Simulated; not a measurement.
Job for the program: R-B97M-V/def2-TZVPPD on NH3 (SMILES N) with ghost functions. Files ending in .json are basis or fitting sets from the Basis Set Exchange.

Input:
```yaml
crystal:
  periodic: [false, false, false]
  atoms:
    - {symbol: N, position_ang: [0.11220842, 0.46940911, 3.01088509]}
    - {symbol: H, position_ang: [0.14533620, -0.24276841, 3.73133076]}
    - {symbol: H, position_ang: [0.74133301, 1.21857114, 3.27592047]}
    - {symbol: H, position_ang: [-0.83225254, 0.83909615, 2.96580820]}
basis:
  gaussian:
    orbitals: def2-TZVPPD.json
    ghost_atoms:
      - {symbol: O, position_ang: [-1.43535024, 0.34289943, 0.81499324]}
      - {symbol: Ge, position_ang: [0.22156485, -0.32738195, 0.64327739]}
      - {symbol: F, position_ang: [0.08598138, -0.82233042, -1.06960587]}
      - {symbol: H, position_ang: [-1.88854647, 0.24213310, -0.03012391]}
      - {symbol: H, position_ang: [0.46127241, -1.67957480, 1.31938387]}
      - {symbol: H, position_ang: [1.34648924, 0.70733802, 0.55929842]}
hamiltonian:
  xc: {name: B97M-V}
scf: {lower_state_search: off}
```

Program output:

```
WARN dft: RAYON_NUM_THREADS=1 ignored (pool sized by the plan → 1); use --threads N
Functional definition: B97M-V
these checks for a lower state are left out or cut short: stability, starts, cluster_reference, orbital_swaps, neighbouring_geometries, increment
integrals: 0.24 GiB planned
1254 factors; their error is unknown
mean field: 1.59 GiB planned
mean field evaluation 1: about -1533.1845 eV, gradient 5.7e1 eV
mean field evaluation 2: about -1518.9327 eV, gradient 9.0e1 eV
mean field evaluation 4: about -1539.4354 eV, gradient 9.1e-1 eV
mean field evaluation 8: about -1539.4295 eV, gradient 2.7e-1 eV
mean field evaluation 16: about -1539.4295 eV, gradient 2.2e-6 eV
mean field -1539.42954428 eV, -56.5729922896 hartree, gradient 4.5e-6 eV, S^2 0.000000; 0 other end points of the search recorded, 0 dependent functions left out
reference -1539.42960025 eV, -56.5729943462 hartree; 5, 5 occupied and 268, 268 virtual orbitals, 1254 factors
Total energy: -1539.42960025 eV, -56.5729943462 hartree
Checks for a lower state left out: stability, starts, cluster_reference, orbital_swaps, neighbouring_geometries, increment
```

The calculation finished and met its thresholds.

Cost: roughly 6 core-seconds.
